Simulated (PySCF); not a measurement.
Compound: C2H2F2OS.
Cartesian coordinates in Å at the GFN2-xTB level; atoms count from 1:
```
atom  x, y, z in Å
F1    -1.9263   -0.9488    0.0426
C2    -0.9953    0.0088    0.0683
F3    -1.5302    1.0901   -0.5222
O4     0.0898   -0.4300   -0.6537
C5     1.3269   -0.1308   -0.2318
S6     1.7359    0.7205    1.0697
H7    -0.7471    0.2604    1.1155
H8     2.0552   -0.5607   -0.9129
```

The closed-shell SCF was solved with PySCF and density fitting under several settings on one GFN2-xTB geometry (grid level 2 and gas phase unless stated).

```
      settings  basis functions  SCF cycles     E (Eh)  HOMO (eV)  LUMO (eV)  dipole (D)
 PBE0/pcSseg-1              119          14  -749.9537      -7.52      -2.37        1.11
PBE0/def2-SVPD              152          14  -749.6385      -7.55      -2.46        1.16
    PBE0/6-31G               62          14  -749.8393      -7.64      -2.42        1.25
```

Question: Estimate the row for these settings: PBE0/6-311+G(2d,p), IEF-PCM tetrahydrofuran, grid level 4.

Answer: 
| settings | basis functions | SCF cycles | E (Eh) | HOMO (eV) | LUMO (eV) | dipole (D) |
| --- | --- | --- | --- | --- | --- | --- |
| PBE0/6-311+G(2d,p), IEF-PCM tetrahydrofuran, grid level 4 | 182 | 14 | -750.1300 | -7.33 | -2.17 | 1.34 |

Question: Over all rows, what range does the HOMO–LUMO gap span?

Answer: From 5.09 eV (PBE0/def2-SVPD) to 5.22 eV (PBE0/6-31G).

Question: Compare two rows with the functional PBE0: PBE0/6-31G and PBE0/pcSseg-1. Which energy is lower, and by how much?

Answer: PBE0/pcSseg-1 (119 functions) lies 0.1144 Eh or 72 kcal/mol below PBE0/6-31G (62 functions).

Whole jobs, the steps after the SCF included, on Arm Neoverse N1, one thread, no GPU (shared host):

```json
{"settings": "PBE0/pcSseg-1", "work after the SCF": "shieldings, charges and field gradients", "wall time": "17 s", "peak memory": "0.52 GiB"}
{"settings": "PBE0/def2-SVPD", "work after the SCF": "6 singlets by full TDDFT, 2 Tamm–Dancoff triplets, polarisability", "wall time": "24 s", "peak memory": "0.64 GiB"}
{"settings": "PBE0/6-31G", "work after the SCF": "shieldings, charges and field gradients", "wall time": "8.8 s", "peak memory": "0.38 GiB"}
{"settings": "PBE0/6-311+G(2d,p), IEF-PCM tetrahydrofuran, grid level 4", "work after the SCF": "25 singlets by TDA, 5 Tamm–Dancoff triplets, polarisability", "wall time": "52 s", "peak memory": "0.75 GiB"}
```

Cycle counts include a coarse-grid stage where the run had one. All basis functions are spherical, in the Pople sets too. The structure is a single GFN2-xTB conformer; no vibrational corrections.
